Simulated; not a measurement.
## Which is lower?

Two relaxed structures of C2HOS, doublet (PBE0-D4/def2-TZVP; forces vanish, vibrations not checked).

A:

O1  (1.308, -1.619, 1.260)
C2  (0.699, -0.822, 0.661)
C3  (0.144, 0.160, 0.049)
S4  (-1.174, 0.481, -0.873)
H5  (-0.977, 1.800, -1.097)
(Å)

B:

```csv
atom,x (Å),y (Å),z (Å)
O1,1.3650,-1.4195,1.2736
C2,0.4878,-0.7249,0.6327
C3,-0.1513,-0.0379,-0.1649
S4,-1.0691,0.8532,-1.1354
H5,1.0059,-1.7370,2.1141
```

Basis: def2-TZVPP; cores frozen in the correlated methods; orbitals are unrestricted. B3LYP uses VWN-RPA correlation.

Q: Which structure is lower at CCSD(T), and by how much? (To be estimated.)

A: The calculation gives: A, by 53.8 kJ/mol (electronic energy, against the other). By their contacts, A is C₂HOS ([O][C][C][SH]) and B is C₂HOS ([OH][C][C][S]).

All methods give the same order:

```
   method  E(B) − E(A) (kJ/mol)
   PBE-D4                  66.9
r2SCAN-D4                  70.2
  PBE0-D4                  60.2
 B3LYP-D4                  60.5
  wB97M-V                  59.1
       HF                  43.5
      MP2                  64.3
     CCSD                  49.7
  CCSD(T)                  53.8
```

T1 diagnostic: at most 0.026. ⟨S²⟩ of the unrestricted Hartree–Fock references: 0.79 to 0.86 (a pure state has 0.75). The unrestricted reference is spin-contaminated, which hurts MP2 most.

Labels in which every atom is bracketed show which atoms are joined, not bond orders.

For scale, one of the runs: CCSD(T)/def2-TZVPP, 149 basis functions, launched by `dft run in.yaml --threads 2 --pin off --events-out ev --progress --plain --max-ram 4352MiB`. Hardware: 2 CPU threads of an Intel Xeon Platinum 8259CL, shared host. Wall time 62 s; peak host memory 2.3 GiB.
